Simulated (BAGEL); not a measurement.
# One shape, several levels: doublet [S2F2]+

Wanted: a comparison of 4 runs (UHF/STO-3G, ROHF/6-31G*, UHF/6-31G*, ROHF/def2-SVPD) of doublet [S2F2]+. 

The calculation is run with BAGEL 1.2.2.

### 1 The molecule

[S2F2]+: 4 atoms, total charge +1, spin state doublet. As SMILES of the parent species, `FS(F)=S`. Geometry: relaxed at PBE0-D4/def2-TZVP. That shape belongs to the parent species and isn't relaxed for this state.

Bond lengths: F1–S2 1.606 Å, S2–F3 1.606 Å, S2–S4 1.859 Å. Angles: F1–S2–F3 92.0°, F1–S2–S4 107.9°, F3–S2–S4 107.9°.

### 2 The energy at UHF/STO-3G (density fitting with cc-pvqz-jkfit) (run 1)

job.json

```json
{ "bagel": [

{
  "title": "molecule",
  "basis": "sto-3g",
  "df_basis": "cc-pvqz-jkfit",
  "angstrom": true,
  "geometry": [
    { "atom": "F", "xyz": [    0.734930,    0.336790,    1.199050 ] },
    { "atom": "S", "xyz": [   -0.480890,   -0.090070,    0.240730 ] },
    { "atom": "F", "xyz": [    0.313460,   -1.382440,   -0.286190 ] },
    { "atom": "S", "xyz": [   -0.567510,    1.135710,   -1.153590 ] }
  ]
},
{ "title": "uhf", "charge": 1, "nopen": 1 },
{ "title": "print", "file": "orbitals.molden", "orbitals": true }

]}
```

On the command line:

```
BAGEL_NUM_THREADS=1 BAGEL job.json > job.out
```

Output:

```text
* using 1 threads per process

  ===============================================================
  ===============================================================

  *** Geometry ***

  { "atom" : "F", "xyz" : [      1.388816,      0.636441,      2.265876 ] },
  { "atom" : "S", "xyz" : [     -0.908750,     -0.170208,      0.454914 ] },
  { "atom" : "F", "xyz" : [      0.592354,     -2.612433,     -0.540821 ] },
  { "atom" : "S", "xyz" : [     -1.072438,      2.146181,     -2.179969 ] },

  Number of auxiliary basis functions:      508

  Since a DF basis is specified, we compute 2- and 3-index integrals:
    o Being stored without compression. Storage requirement is 0.003 GB

  Number of basis functions:       28
  Number of electrons      :       50

    * METHOD: MOLECULE                             0.15

  *** Open-shell HF ***

  === Nuclear Repulsion ===
   240.6710417106

      * DIIS with orbital gradients will be used.

  === UHF iteration (sto-3g) ===
      0       -981.80706087          0.05244071           0.04
      1       -982.03302093          0.01698064           0.04
      2       -982.05776866          0.00470880           0.04
[... 18 lines of this table left out ...]
     21       -982.06274587          0.00000001           0.04
    * SCF iteration converged.

    * S^2 (UHF) is 0.7593

    * Permanent dipole moment:
           (    0.430630,    -0.224511,     0.137675) a.u.

    * METHOD: UHF                                  0.91

    * METHOD: PRINT                                0.00

  ===============================================================
```

Run time: 1.2 s. Hardware: 1 thread of Arm Neoverse V2, shared host.

### 3 A single-point energy at ROHF/6-31G(d) (density fitting with cc-pvqz-jkfit, spherical functions) (run 2)

hf.json

```json
{ "bagel": [

{
  "title": "molecule",
  "basis": "6-31gs.json",
  "df_basis": "cc-pvqz-jkfit",
  "angstrom": true,
  "geometry": [
    { "atom": "F", "xyz": [       0.734930,       0.336790,       1.199050 ] },
    { "atom": "S", "xyz": [      -0.480890,      -0.090070,       0.240730 ] },
    { "atom": "F", "xyz": [       0.313460,      -1.382440,      -0.286190 ] },
    { "atom": "S", "xyz": [      -0.567510,       1.135710,      -1.153590 ] }
  ]
},

{ "title": "rohf", "charge": 1, "nopen": 1 },

{ "title": "print", "file": "orbitals.molden", "orbitals": true }

]}
```

The basis set 6-31G* is read from a file made from the Basis Set Exchange's data (not shown).

On the command line:

```
BAGEL_NUM_THREADS=1 BAGEL hf.json > hf.out
```

Output:

```text
* using 1 threads per process

  ===============================================================
  ===============================================================

  *** Geometry ***

  { "atom" : "F", "xyz" : [      1.388816,      0.636441,      2.265876 ] },
  { "atom" : "S", "xyz" : [     -0.908750,     -0.170208,      0.454914 ] },
  { "atom" : "F", "xyz" : [      0.592354,     -2.612433,     -0.540821 ] },
  { "atom" : "S", "xyz" : [     -1.072438,      2.146181,     -2.179969 ] },

  Number of auxiliary basis functions:      508

  Since a DF basis is specified, we compute 2- and 3-index integrals:
    o Being stored without compression. Storage requirement is 0.017 GB

  Number of basis functions:       64
  Number of electrons      :       50

    * METHOD: MOLECULE                             0.20

  *** Open-shell HF ***

  === Nuclear Repulsion ===
   240.6710417106

      * DIIS with orbital gradients will be used.

  === ROHF iteration (6-31gs.json) ===
      0       -993.13853310          0.05646219           0.10
      1       -993.29195411          0.04357240           0.10
      2       -993.37439835          0.03049040           0.10
[... 17 lines of this table left out ...]
     20       -993.45665822          0.00000001           0.10
    * SCF iteration converged.

    * S^2 (ROHF) is 0.7500

    * Permanent dipole moment:
           (    0.914725,    -0.620612,     0.458768) a.u.

    * METHOD: ROHF                                 2.21

    * METHOD: PRINT                                0.01

  ===============================================================
```

It took 2.6 s on 1 thread of Arm Neoverse V2, shared host.

Run 3 isn't shown in full; the table further down has it.

### 4 The energy at ROHF/def2-SVPD (density fitting with cc-pvqz-jkfit) (run 4)

input.json

```json
{ "bagel" : [

{
  "title" : "molecule",
  "basis" : "def2-svpd.json",
  "df_basis" : "cc-pvqz-jkfit",
  "angstrom" : true,
  "geometry" : [
    { "atom" : "F", "xyz" : [    0.734930,    0.336790,    1.199050 ] },
    { "atom" : "S", "xyz" : [   -0.480890,   -0.090070,    0.240730 ] },
    { "atom" : "F", "xyz" : [    0.313460,   -1.382440,   -0.286190 ] },
    { "atom" : "S", "xyz" : [   -0.567510,    1.135710,   -1.153590 ] }
  ]
},
{
  "title" : "rohf",
  "charge" : 1,
  "nopen" : 1
},
{
  "title" : "print",
  "file" : "orbitals.molden",
  "orbitals" : true
}

]}
```

The basis set def2-SVPD is read from a file made from the Basis Set Exchange's data (not shown).

On the command line:

```
BAGEL_NUM_THREADS=1 BAGEL input.json > input.out
```

Output:

```text
* using 1 threads per process

  ===============================================================
  ===============================================================

  *** Geometry ***

  { "atom" : "F", "xyz" : [      1.388816,      0.636441,      2.265876 ] },
  { "atom" : "S", "xyz" : [     -0.908750,     -0.170208,      0.454914 ] },
  { "atom" : "F", "xyz" : [      0.592354,     -2.612433,     -0.540821 ] },
  { "atom" : "S", "xyz" : [     -1.072438,      2.146181,     -2.179969 ] },

  Number of auxiliary basis functions:      508

  Since a DF basis is specified, we compute 2- and 3-index integrals:
    o Being stored without compression. Storage requirement is 0.041 GB

  Number of basis functions:      100
  Number of electrons      :       50

    * METHOD: MOLECULE                             0.22

  *** Open-shell HF ***

  === Nuclear Repulsion ===
   240.6710417106

      * DIIS with orbital gradients will be used.

  === ROHF iteration (def2-svpd.json) ===
      0       -992.71790748          0.04601862           0.17
      1       -992.86371001          0.04185146           0.17
      2       -992.97286929          0.02867397           0.17
[... 18 lines of this table left out ...]
     21       -993.09984395          0.00000001           0.18
    * SCF iteration converged.

    * S^2 (ROHF) is 0.7500

    * Permanent dipole moment:
           (    0.906091,    -0.727868,     0.585371) a.u.

    * METHOD: ROHF                                 3.92

    * METHOD: PRINT                                0.02

  ===============================================================
```

It took 4.5 s on 1 thread of Arm Neoverse V2, shared host; peak memory 0.13 GiB.

### 5 Overview of the runs

| run | level | energy (Eh) | ⟨S²⟩ | wall time |
| --- | --- | --- | --- | --- |
| 1 | UHF/STO-3G (density fitting with cc-pvqz-jkfit) | -982.062746 | 0.759 | 1.2 s |
| 2 | ROHF/6-31G* (density fitting with cc-pvqz-jkfit, spherical functions) | -993.456658 | 0.750 | 2.6 s |
| 3 | UHF/6-31G* (density fitting with cc-pvqz-jkfit, spherical functions) | -993.461604 | 0.767 | 2.8 s |
| 4 | ROHF/def2-SVPD (density fitting with cc-pvqz-jkfit) | -993.099844 | 0.750 | 4.5 s |

### 6 Outcome

```
           quantity          value
run 4: total energy  -993.09984 Eh
        run 4: ⟨S²⟩          0.750
```

In run 1 the basis is minimal, so the values are rough. All runs together took 11 s, the longest 4.5 s.
